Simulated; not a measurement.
System: bcc V. Method: HSE06 (plane waves, PAW).

An unreconstructed slab of the (111) face, with its geometry taken from r²SCAN and not relaxed again under HSE06 (forces of up to 0.72 eV/Å remain), has 12 atoms, two equal faces of 15.422 Å² each and an energy of -34924.7545 eV. A bulk cell of 3 atoms with the same orientation and in-plane k mesh has -8732.5718 eV. Energies are extrapolated to zero smearing.

Settings: no spin polarisation, plane-wave cutoff 500 eV, 12×12×1 k mesh (along the axes of the cell as run), Fermi–Dirac smearing 0.1 eV, scalar-relativistic PAW data made under PBE.

Worked out: γ = (E_slab − N E_bulk per atom)/2A = [-34924.7545 − 12 × (-8732.5718/3)]/(2 × 15.422) = 0.1794 eV/Å². With 16.022 J/m² per eV/Å² this is 2.87 J/m², or 2.77 eV per surface cell and face.

Note: exact exchange on metals is sensitive to the k mesh and can open a false gap; the run warned that the count of filled bands differs between k points; the run warned that its SCF threshold was loose for the stress; the run warned that its exchange threshold was loose for the stress.
